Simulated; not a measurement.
Molecule: CH₂N, charge 0, multiplicity 2. It need not be the lowest isomer of its formula. 
Coordinates optimised at B3LYP-D3(BJ)/def2-TZVP:
```
C
N 1 1.2376
H 1 1.0983 2 121.59
H 1 1.0983 3 116.83 2 -180.00
```
Charge 0, spin multiplicity 2.

Atomisation energy built up term by term with the program (kcal/mol; UHF references for open shells; valence terms freeze the core; atomic spin-orbit terms are left out). Basis-set limits of correlation are two-point, X^-3; Hartree-Fock from the larger set.

The UHF reference is spin-contaminated (<S^2> 0.18 over the pure value in the largest basis). 

| term | basis | kcal/mol |
|---|---|---|
| Hartree-Fock | def2-QZVPPD | … |
| CCSD correlation | CBS(def2-TZVPPD,def2-QZVPPD) | … |
| (T) | CBS(def2-TZVPPD,def2-QZVPPD) | 7.21 |
| CCSDT - CCSD(T) | cc-pVDZ | 0.46 |
| (Q) | cc-pVDZ | 0.43 |
| core correlation | cc-pwCVTZ | 1.51 |
| scalar relativity (X2C) | cc-pVTZ-DK against cc-pVTZ | -0.25 |
| sum: De |  | … |

### Question
What belongs in the gaps?

### Answer

- Hartree-Fock, kcal/mol: 235.69
- CCSD correlation, kcal/mol: 98.45
- sum: De, kcal/mol: 343.5
